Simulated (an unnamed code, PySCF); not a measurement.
Bonds to the group Y in Y-Sn(OCH3)3. All species are isolated molecules in the gas phase. Each species was relaxed from one start; no search for lower structures was made at this level. In the def2 sets, heavy atoms carry core potentials. Strings in code marks are SMILES. Quantity: electronic energy of homolysis of the metal–ligand bond (relaxed doublet parts, no counterpoise, zero-point or spin–orbit term). Level 1: PBE-D3(BJ)/def2-SVP // PBE0-D3(BJ)/def2-SVP (PySCF). Level 2: frozen-core CCSD(T)/def2-SVP // PBE0-D3(BJ)/def2-SVP (unnamed code). In def2-SVP the basis set superposition error makes bonds too strong.

| case | level 1 (kcal/mol) | level 2 (kcal/mol) |
|---|---|---|
| allyl: `C=C[CH2][Sn]([O]C)([O]C)[O]C` | 42.9 | 53.2 |
| benzyl: `C[O][Sn]([CH2]c1ccccc1)([O]C)[O]C` | 48.3 | 61.3 |
| trifluoromethyl: `C[O][Sn]([O]C)([O]C)[C](F)(F)F` | 51.6 | withheld |
| n-butyl: `CCC[CH2][Sn]([O]C)([O]C)[O]C` | 58.3 | 68.1 |
| but-3-enyl: `C=CC[CH2][Sn]([O]C)([O]C)[O]C` | 60.5 | 69.7 |
| methyl: `C[O][Sn]([CH3])([O]C)[O]C` | 62.7 | 69.9 |
| vinyl: `C=[CH][Sn]([O]C)([O]C)[O]C` | 66.7 | 76.8 |

**Question.** Fit level 2 = a + b·x to the 6 complete rows by least squares, with x = level 1 in kcal/mol. Give a, b and the rms residual, and predict the withheld value.

**Answer.** Means of the 6 rows: x̄ = 56.567, ȳ = 66.5 kcal/mol. Σ(x − x̄)² = 413.89 and Σ(x − x̄)(y − ȳ) = 365.34, so b = 0.883 and a = ȳ − b·x̄ = 16.55 kcal/mol. The rms residual is 1.41 kcal/mol. At x = 51.6 the line gives 62.1 kcal/mol. The run for trifluoromethyl: `C[O][Sn]([O]C)([O]C)[C](F)(F)F` gave 58.9 kcal/mol, so the line is off by 3.2 kcal/mol, more than twice the rms residual.

Codes: unnamed code, PySCF.
